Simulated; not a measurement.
A first try at a ranking of conformers of C2H7NO2, SMILES NCOCO, using the DFT code, driven from Python.

`c2h7no2_conformers.py`:
```python
"""Rank force-field conformers of C2H7NO2 by single points."""

import dft as az
from rdkit import Chem
from rdkit.Chem import AllChem

rd = Chem.AddHs(Chem.MolFromSmiles("NCOCO"))
ids = list(AllChem.EmbedMultipleConfs(rd, numConfs=20, randomSeed=594, pruneRmsThresh=0.4))
field = [energy for _, energy in AllChem.MMFFOptimizeMoleculeConfs(rd)]
distinct = {round(e, 2): i for i, e in zip(ids, field)}
chosen = sorted(distinct.items())[:3]
found = []
for force_field, index in chosen:
    system = az.Crystal.molecule()
    for atom, xyz in zip(rd.GetAtoms(), rd.GetConformer(index).GetPositions()):
        system = system.atom(atom.GetSymbol(), xyz.round(5).tolist())
    calc = system
    calc = calc.basis(gaussian="6-31G*")
    calc = calc.functional("pbe0")
    found.append(calc.run(threads=1, backend="cpu").report["free_energy_ev"])
print("conformer   MMFF (kcal/mol)   this level (kcal/mol)")
for (force_field, index), e in zip(chosen, found):
    print(f"{index:9d} {force_field - chosen[0][0]:17.2f} {23.060548 * (e - min(found)):17.3f}")
```

```console
$ python c2h7no2_conformers.py
Traceback (most recent call last):
  File "c2h7no2_conformers.py", line 18, in <module>
    calc = calc.basis(gaussian="6-31G*")
           ^^^^^^^^^^
AttributeError: 'Crystal' object has no attribute 'basis'
$ echo $?
1
```

What is wrong, and how is it mended?

The fault: settings are called on the crystal, without .calculation(). The correction:

```diff
--- before
+++ after
@@ -16,3 +16,3 @@
         system = system.atom(atom.GetSymbol(), xyz.round(5).tolist())
-    calc = system
+    calc = system.calculation()
     calc = calc.basis(gaussian="6-31G*")
```

The mended script runs so:

```console
$ python c2h7no2_conformers.py
conformer   MMFF (kcal/mol)   this level (kcal/mol)
        7              0.00             0.000
        1              1.27             2.354
        2              2.54             0.352
```

The conformers keep their force-field geometries. Run time: 9.4 s on 1 thread of Arm Neoverse V1, on a shared host, peak memory 0.28 GiB.
